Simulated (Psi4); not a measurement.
# AlH3O (AlH2(OH)): SCAN/cc-pVTZ (sweep point 6)

Aim: the vertical singlet–triplet gap of AlH3O (AlH2(OH)) at SCAN/cc-pVTZ (sweep point 6), from 2 runs. 

The calculation is run with Psi4 1.11.

## 1. The structure to begin with

The species is AlH3O (5 atoms), meant as a singlet with charge 0. As SMILES, `[H][Al]([H])[OH]`. The shape comes from GFN2-xTB, which is rough for such elements, and wasn't checked as a minimum.

Bond lengths: Al1–O4 1.636 Å, Al1–H2 1.532 Å, Al1–H3 1.531 Å, O4–H5 0.949 Å. Angles: Al1–O4–H5 179.6°, H2–Al1–O4 120.0°, H3–Al1–O4 120.0°, H2–Al1–H3 120.0°.

## 2. A single-point energy at SCAN/cc-pVTZ (sweep point 6)

Input file job.py:

```python
import psi4

psi4.set_memory(1600000000)
psi4.set_num_threads(1)
psi4.core.set_output_file('run.log', False)

m = psi4.geometry("""
0 1
Al     0.51357087     0.85249325    -0.20649037
H      3.39957950     0.78845043    -0.41834757
H     -0.90899606     3.34294441    -0.58923550
O     -1.04964838    -1.73860473     0.42832532
H     -1.95450594    -3.24528337     0.78574812
units bohr
symmetry c1
""")

psi4.set_options({
    'reference': 'rks',
    'puream': True,
    'scf_type': 'pk',
    'dft_radial_points': 99,
    'dft_spherical_points': 590,
})

E, wfn = psi4.energy('scan/cc-pVTZ', molecule=m, return_wfn=True)
print(f'total energy {E:.8f} hartree = {E * 27.211386:.5f} eV')
```

Command:

```
$ python job.py
```

run.log:

```text
[...]
  Running in c1 symmetry.
[...]
  Nuclear repulsion =   53.319648531384388
[...]
  Multiplicity = 1
[...]
  Nalpha       = 12
  Nbeta        = 12
[...]
    Number of basis functions: 106
[...]
   @RKS iter   1:  -319.23423178440726   -2.83235e-01   8.22829e-03 ADIIS/DIIS
[...]
   @RKS iter   8:  -319.50343331069985   -1.90534e-08   2.97215e-07 DIIS
[...]
    Orbital Energies [Eh]
    ---------------------
    Doubly Occupied:
       1A    -55.732527     2A    -18.930369     3A     -4.059438
       4A     -2.600708     5A     -2.592833     6A     -2.590550
       7A     -0.941520     8A     -0.504948     9A     -0.343931
      10A     -0.306543    11A     -0.299875    12A     -0.253863
[...]
  @RKS Final Energy:  -319.50343331069985
   => Energetics <=
    Nuclear Repulsion Energy =             53.3196485313843880
    One-Electron Energy =                -549.0892116068848736
    Two-Electron Energy =                 204.7033524373035220
    DFT Exchange-Correlation Energy =     -28.4372226725028270
    Empirical Dispersion Energy =           0.0000000000000000
    VV10 Nonlocal Energy =                  0.0000000000000000
    Total Energy =                       -319.5034333106998474
[...]
 Multipole Moments:
 ------------------------------------------------------------------------------------
     Multipole            Electronic (a.u.)      Nuclear  (a.u.)        Total (a.u.)
 ------------------------------------------------------------------------------------
 L = 1.  Multiply by 2.5417464519 to convert [e a0] to [Debye]
 Dipole X            :         -0.3389661            0.0632259           -0.2757402
 Dipole Y            :         -0.5615140            0.1018853           -0.4596287
 Dipole Z            :          0.1392250           -0.0305793            0.1086457
 Magnitude           :                                                    0.5468959
[...]
```

The script printed:

```text
total energy -319.50343331 hartree = -8694.13125 eV
```

Run time: 23 s. Hardware: 1 thread of Intel Xeon Platinum 8488C (Sapphire Rapids), shared host; peak memory 0.83 GiB.

## 3. The triplet

Input file calc.py:

```python
import psi4

psi4.set_memory(1600000000)
psi4.set_num_threads(1)
psi4.core.set_output_file('psi4.out', False)

mol = psi4.geometry("""
0 3
Al     0.51357087     0.85249325    -0.20649037
H      3.39957950     0.78845043    -0.41834757
H     -0.90899606     3.34294441    -0.58923550
O     -1.04964838    -1.73860473     0.42832532
H     -1.95450594    -3.24528337     0.78574812
units au
symmetry c1
""")

options = {'reference': 'uks', 'puream': True, 'scf_type': 'pk', 'dft_radial_points': 99, 'dft_spherical_points': 590, 'maxiter': 150}
psi4.set_options(options)

e_tot = psi4.energy("scan/cc-pVTZ", molecule=mol)
print('E =', round(e_tot, 9))
```

Command:

```
$ python calc.py
```

psi4.out:

```text
[...]
  Running in c1 symmetry.
[...]
  Nuclear repulsion =   53.319648531384388
[...]
  Multiplicity = 3
[...]
  Nalpha       = 13
  Nbeta        = 11
[...]
    Number of basis functions: 106
[...]
   @UKS iter   1:  -319.03497336638355   -8.39770e-02   8.33444e-03 ADIIS/DIIS
[...]
   @UKS iter  11:  -319.32018272726680   -3.32958e-07   9.43666e-07 DIIS
[...]
   @S^2 Observed:                2.007691582E+00
[...]
    Orbital Energies [Eh]
    ---------------------
    Alpha Occupied:
       1A    -55.739619     2A    -18.982591     3A     -4.069102
       4A     -2.605610     5A     -2.605232     6A     -2.603610
       7A     -0.989583     8A     -0.542402     9A     -0.416580
      10A     -0.372815    11A     -0.335845    12A     -0.332413
      13A     -0.097646
    Alpha Virtual:
      14A     -0.033531    15A      0.011878    16A      0.070715
      17A      0.076266    18A      0.098748    19A      0.107691
      20A      0.163880    21A      0.168078    22A      0.195460
      23A      0.201851    24A      0.261621    25A      0.300763
[...]
  @UKS Final Energy:  -319.32018272726680
   => Energetics <=
    Nuclear Repulsion Energy =             53.3196485313843880
    One-Electron Energy =                -548.3363592078783313
    Two-Electron Energy =                 204.0288489912682621
    DFT Exchange-Correlation Energy =     -28.3323210420410589
    Empirical Dispersion Energy =           0.0000000000000000
    VV10 Nonlocal Energy =                  0.0000000000000000
    Total Energy =                       -319.3201827272667970
[...]
 Multipole Moments:
 ------------------------------------------------------------------------------------
     Multipole            Electronic (a.u.)      Nuclear  (a.u.)        Total (a.u.)
 ------------------------------------------------------------------------------------
 L = 1.  Multiply by 2.5417464519 to convert [e a0] to [Debye]
 Dipole X            :         -0.4303126            0.0632259           -0.3670867
 Dipole Y            :         -0.7140265            0.1018853           -0.6121412
 Dipole Z            :          0.1758772           -0.0305793            0.1452979
 Magnitude           :                                                    0.7284099
[...]
```

On the terminal:

```text
E = -319.320182727
```

Run time: 39 s. Hardware: 1 thread of Intel Xeon Platinum 8488C (Sapphire Rapids), shared host; peak memory 0.84 GiB.

## 4. Summary of results

At SCAN/cc-pVTZ (sweep point 6):

| quantity | value |
| --- | --- |
| singlet: total energy | -319.50343 Eh |
| singlet: dipole moment | 1.39 D |
| singlet: HOMO energy | -6.91 eV |
| singlet: LUMO energy | -1.14 eV |
| singlet: HOMO–LUMO gap | 5.77 eV |
| triplet: total energy | -319.32018 Eh |
| triplet: dipole moment | 1.85 D |
| triplet: HOMO energy (highest over α and β) | -2.66 eV |
| triplet: ⟨S²⟩ | 2.008 |
| vertical energy of the triplet above the singlet | 4.987 eV |

In words: At this shape the triplet lies 4.99 eV (481 kJ/mol) above the singlet.
